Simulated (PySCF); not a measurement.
# singlet [C3H3]+ at PBE/6-31G(d) (spherical functions, max memory mb 1860, preoptimised minimum)

Wanted: an optimisation with harmonic vibrations of singlet [C3H3]+. 

The calculation is run with PySCF 2.14.0.

### 1 Starting point

The species is [C3H3]+ (6 atoms), typed as a singlet with charge +1. SMILES of the parent species: `[CH]1C=C1`. The start is not the relaxed shape. That shape belongs to the parent species and isn't relaxed for this state. The run starts from this shape.

Bond lengths: C1–C2 1.458 Å, C1–C3 1.487 Å, C2–C3 1.307 Å, C1–H4 1.064 Å, C2–H5 1.055 Å, C3–H6 1.065 Å. Angles: C1–C2–C3 64.8°, C2–C1–C3 52.7°, C1–C3–C2 62.5°, C1–C2–H5 144.4°, C3–C2–H5 150.5°, C2–C1–H4 129.3°, C3–C1–H4 129.2°, C1–C3–H6 146.4°, C2–C3–H6 151.0°.

### 2 An optimisation with harmonic vibrations at PBE/6-31G(d) (spherical functions, max memory mb 1860, preoptimised minimum)

run.py

```python
from pyscf import gto, dft, symm
from pyscf.hessian import thermo
from pyscf.geomopt.geometric_solver import kernel as optimise

mol = gto.M(
    atom='''
C     -1.259465    -0.973846    -0.757247
C      1.123094     0.408194    -0.849383
C      0.372157    -0.245742     1.410975
H     -3.113027    -0.346957    -1.221570
H      2.384050     1.385424    -2.043661
H      0.617500    -0.275142     3.408314
''',
    max_memory=1860,
    verbose=3,
    spin=0,
    charge=1,
    basis='6-31g*',
    unit='bohr',
)

mf = dft.RKS(mol, xc='pbe')
mf.conv_tol = 1e-10
mf.grids.level = 4
mf = mf.newton()
converged, mol_eq = optimise(mf, maxsteps=80)
print('converged:', converged)
print(mol_eq.tostring())

mf.reset(mol_eq)
mol = mol_eq
mf.kernel()
etot = mf.e_tot
print('E(%s) = %.9f' % ('PBE', etot))
hess = mf.Hessian().kernel()
modes = thermo.harmonic_analysis(mol, hess)
thermo.dump_normal_mode(mol, modes)
symm.geom.TOLERANCE = 1e-3  # for the symmetry number
th = thermo.thermo(mf, modes['freq_au'], 298.15, 101325)
thermo.dump_thermo(mol, th)
```

Command:

```sh
$ OMP_NUM_THREADS=1 python run.py
```

Output:

```text
maxiter                   80
----------------------------------------------------------
Custom engine selected.
Bonds will be generated from interatomic distances less than 1.20 times sum of covalent radii
18 internal coordinates being used (instead of 18 Cartesians)
Internal coordinate system (atoms numbered from 1):
Distance 1-2
Distance 1-3
Distance 1-4
Distance 2-3
Distance 2-5
Distance 3-6
Angle 2-1-3
Angle 2-1-4
Angle 3-1-4
Angle 1-2-5
Angle 3-2-5
Angle 1-3-6
Angle 2-3-6
Out-of-Plane 2-1-3-5
Out-of-Plane 3-1-2-6
Dihedral 3-1-2-5
Dihedral 4-1-2-3
Dihedral 4-1-2-5
Dihedral 2-1-3-6
Dihedral 4-1-3-2
Dihedral 4-1-3-6
Dihedral 1-2-3-6
Dihedral 5-2-3-1
Dihedral 5-2-3-6
Translation-X 1-6
Translation-Y 1-6
Translation-Z 1-6
Rotation-A 1-6
Rotation-B 1-6
Rotation-C 1-6
> ===== Optimization Info: ====
> Job type: Energy minimization
> Maximum number of optimization cycles: 80
> Initial / maximum trust radius (Angstrom): 0.100 / 0.300
> Convergence Criteria:
> Will converge when all 5 criteria are reached:
>  |Delta-E| < 1.00e-06
>  RMS-Grad  < 3.00e-04
>  Max-Grad  < 4.50e-04
>  RMS-Disp  < 1.20e-03
>  Max-Disp  < 1.80e-03
> === End Optimization Info ===

[... 9 lines left out ...]
converged SCF energy = -115.524221416341
[... 22 lines left out ...]
converged SCF energy = -115.558144619993
[... 45 lines left out ...]
converged SCF energy = -115.571269215576
[... 45 lines left out ...]
converged SCF energy = -115.572123991472
[... 46 lines left out ...]
converged SCF energy = -115.572681046258
[... 45 lines left out ...]
converged SCF energy = -115.572747044267
[... 45 lines left out ...]
converged SCF energy = -115.572750024712
[... 35 lines left out ...]
Converged! =D
[... 8 lines left out ...]
converged SCF energy = -115.572750078519
[... 67 lines left out ...]
Gibbs free energy [Eh] -115.55227
```

Wall time 1.7 min (1 thread of Arm Neoverse V2, shared host); peak memory 0.72 GiB.

### 3 Results

Level: PBE/6-31G* (spherical functions, max memory mb 1860, preoptimised minimum).

| quantity | value |
| --- | --- |
| total energy | -115.57275 Eh |
| HOMO energy | -16.10 eV |
| LUMO energy | -9.04 eV |
| HOMO–LUMO gap | 7.06 eV |
| lowest harmonic wavenumber | 734 cm⁻¹ |
| highest harmonic wavenumber | 3253 cm⁻¹ |
| zero-point energy | 115.9 kJ/mol |

What this shows: At the final geometry: Bond lengths: C1–C2 1.375 Å, C1–C3 1.375 Å, C2–C3 1.375 Å, C1–H4 1.093 Å, C2–H5 1.093 Å, C3–H6 1.093 Å. Angles: C1–C2–C3 60.0°, C2–C1–C3 60.0°, C1–C3–C2 60.0°, C1–C2–H5 150.0°, C3–C2–H5 150.0°, C2–C1–H4 150.0°, C3–C1–H4 150.0°, C1–C3–H6 150.0°, C2–C3–H6 150.0°. The program took a symmetry number of 1 where this shape has 6, so the entropy in its output is too high by R ln(6/1) = 3.56 cal/(mol K). All 12 modes are real, so the shape is a minimum at this level. Mulliken charges run from +0.03 on C2 to +0.30 on H4.
